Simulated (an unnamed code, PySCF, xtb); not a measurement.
Pair of molecules: HF (SMILES F) (first 2 atoms) with HF (SMILES F); geometry from B3LYP-D3(BJ)/def2-TZVP, rigid monomers moved along the line of their centres of mass till H2···F3 is 2.53 Å.
(charge 0, multiplicity 1):
```csv
atom,x (Å),y (Å),z (Å)
F,-0.0844,0.7166,-0.1492
H,-0.0478,0.5509,0.7670
F,0.4826,-0.2827,3.0922
H,1.1575,-0.9195,3.0895
```

Counterpoise-corrected where a basis set is named; no monomer relaxation. Rows marked so take none.

Correlated levels freeze the cores. Rows in 6-31G*, STO-3G carry no dispersion term and start afresh at each structure (6-31G* with six Cartesian d functions).

Codes used: the unnamed code with Gaussian orbitals; PySCF for 6-31G* rows, STO-3G rows, the dispersion terms; xtb for the GFN methods. Values without a source in brackets are computed.

```json
[
 {"level": "GFN1-xTB", "interaction energy (kJ/mol)": "-8.8"},
 {"level": "HF/STO-3G (no counterpoise)", "interaction energy (kJ/mol)": "-5.4"},
 {"level": "HF/6-31G*", "interaction energy (kJ/mol)": "-12.0"},
 {"level": "HF/aug-cc-pVQZ", "interaction energy (kJ/mol)": "-10.7"},
 {"level": "r2SCAN-D4/def2-TZVPPD", "interaction energy (kJ/mol)": "-11.6"},
 {"level": "B3LYP/6-31G* (no counterpoise)", "interaction energy (kJ/mol)": "-18.4"},
 {"level": "M06-2X/6-31G* (no counterpoise)", "interaction energy (kJ/mol)": "[?]"},
 {"level": "MP2/aug-cc-pVTZ", "interaction energy (kJ/mol)": "-10.9"},
 {"level": "SCS-MP2/aug-cc-pVQZ", "interaction energy (kJ/mol)": "-10.7"}
]
```

Task: What belongs in the gaps?

Result: 
- M06-2X/6-31G* (no counterpoise), interaction energy (kJ/mol): -17.5
